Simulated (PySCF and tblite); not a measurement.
Results of a calculation; reference values are marked as such.
# Rotation: stationary points, barriers and rates

System: 3-chloropropanoic acid, C3H5ClO2, numbered as in [O:1]=[C:2]([OH:3])[CH2:4][CH2:5][Cl:6].

Motion: rotation about the C2–O3 bond (torsion O1–C2–O3–H from 0° to 180°, rising). Geometries: B3LYP-D3(BJ)/def2-SVP; energies: PBE0/pcSseg-1 + D3(BJ); zero-point and thermal terms from GFN2-xTB harmonic modes (soft modes blended into free rotors). Rate constants are transition-state-theory values, counting equivalent paths, without tunnelling. (PySCF 2.14 with density fitting, tblite 0.8.)

```
 point  symmetry  E(GFN2) kcal/mol  E(DFT) kcal/mol  ZPE change kcal/mol  lowest mode cm⁻¹  dipole D
 start        Cs               0.0              0.0                 0.00                40      2.07
saddle        C1              13.4             13.5                -1.12              597i      2.44
   end        Cs               6.2              5.9                -0.16                58      2.98
```

```
Electronic barrier                                      : 13.5 kcal/mol
Barrier with zero-point energy                          : 12.4 kcal/mol
ΔH‡ (298 K)                                             : 12.3 kcal/mol
ΔS‡ (298 K, symmetry apart)                             : -0.6 cal/(mol K)
Paths                                                   : 2 equivalent paths
End point                                               : a different minimum
Mean lifetime of the start against this motion at 298 K : 120 µs
Cost                                                    : 120 s on 1 thread of Arm Neoverse V1, on a host shared with other jobs (rough), peak memory 0.68 GiB, launched as `OMP_NUM_THREADS=1 python ens_run.py task.json out`
```

| T/K | ΔG‡ kcal/mol | k s⁻¹ | ΔG kcal/mol | k back s⁻¹ |
| --- | --- | --- | --- | --- |
| 150 | 12.4 | 4.6×10⁻⁶ | 5.8 | 1090 |
| 200 | 12.5 | 0.2 | 5.8 | 3.9×10⁵ |
| 250 | 12.5 | 129 | 5.8 | 1.4×10⁷ |
| 298 | 12.5 | 8590 | 5.8 | 1.4×10⁸ |
| 350 | 12.5 | 2.2×10⁵ | 5.8 | 8.6×10⁸ |
| 400 | 12.6 | 2.3×10⁶ | 5.8 | 3.2×10⁹ |
| 500 | 12.6 | 6.2×10⁷ | 5.7 | 2×10¹⁰ |

ΔG and ΔG‡ leave out symmetry numbers and mirror images; rates count paths: 2 out, 2 back.
